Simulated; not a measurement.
in.yaml

```yaml
crystal:
  periodic: [false, false, false]
  atoms:
    - {symbol: B, position_ang: [0.000000, -0.234992, 2.358304]}
    - {symbol: Al, position_ang: [0.000000, 0.133961, -0.872699]}
    - {symbol: H, position_ang: [0.000000, -1.065509, -1.933518]}
basis:
  gaussian: {orbitals: 6-31G}
magnetization: {spin_polarized: false, initial_magnetization: 1}
correlation: {method: ccsdt, electrons: all}
scf: {lower_state_search: off}
```

```sh
$ dft run in.yaml --threads 1 --pin off --events-out ev --progress --plain --max-ram 2393MiB
```

Output:

```
these checks for a lower state are left out or cut short: stability, starts, cluster_reference, orbital_swaps, neighbouring_geometries, increment
505 factors; integrals over basis functions are off by at most 9.7e-8 eV
mean field evaluation 1: about -7261.6588 eV, gradient 1.0e1 eV
mean field evaluation 2: about -7261.6607 eV, gradient 1.0e1 eV
mean field evaluation 4: about -7263.5184 eV, gradient 2.2e0 eV
mean field evaluation 8: about -7263.9447 eV, gradient 3.2e-1 eV
mean field evaluation 16: about -7263.9908 eV, gradient 2.7e-4 eV
mean field -7263.99083673 eV, -266.9467395401 hartree, gradient 3.7e-6 eV, S^2 0.750000; 0 other end points of the search recorded, 0 dependent functions left out
reference -7263.99083673 eV, -266.9467395401 hartree; 10, 9 occupied and 14, 15 virtual orbitals, 505 factors
second order -1.61820548 eV of doubles, -0.00422642 eV of singles
cycle   1  -2.15595146 eV  change   -5.3e-1 eV  update   9.1e-2
cycle   2  -2.59596766 eV  change   -4.4e-1 eV  update   4.8e-2
cycle   3  -2.62755093 eV  change   -3.2e-2 eV  update   1.9e-2
cycle   4  -2.64264749 eV  change   -1.5e-2 eV  update   1.4e-2
cycle   5  -2.66436266 eV  change   -2.2e-2 eV  update   1.1e-2
...
cycle  38  -2.69028772 eV  change   -1.9e-6 eV  update   3.8e-6
cycle  39  -2.69029073 eV  change   -3.0e-6 eV  update   2.6e-6
cycle  40  -2.69029229 eV  change   -1.6e-6 eV  update   2.0e-6
cycle  41  -2.69029287 eV  change   -5.8e-7 eV  update   1.6e-6
cycle  42  -2.69029310 eV  change   -2.3e-7 eV  update   1.5e-6
cycle  43  -2.69029289 eV  change    2.1e-7 eV  update   1.2e-6
cycle  44  -2.69029289 eV  change   -8.5e-9 eV  update   1.1e-6
cycle  45  -2.69029330 eV  change   -4.0e-7 eV  update   9.3e-7
cycle  46  -2.69029393 eV  change   -6.3e-7 eV  update   8.1e-7
cycle  47  -2.69029431 eV  change   -3.8e-7 eV  update   6.7e-7
Total energy: -7266.68113104 eV, -267.0456060323 hartree
Checks for a lower state left out: stability, starts, cluster_reference, orbital_swaps, neighbouring_geometries, increment
```

Ran on 1 thread of Arm Neoverse V1, shared host: 11 s wall, 0.14 GiB peak host memory.
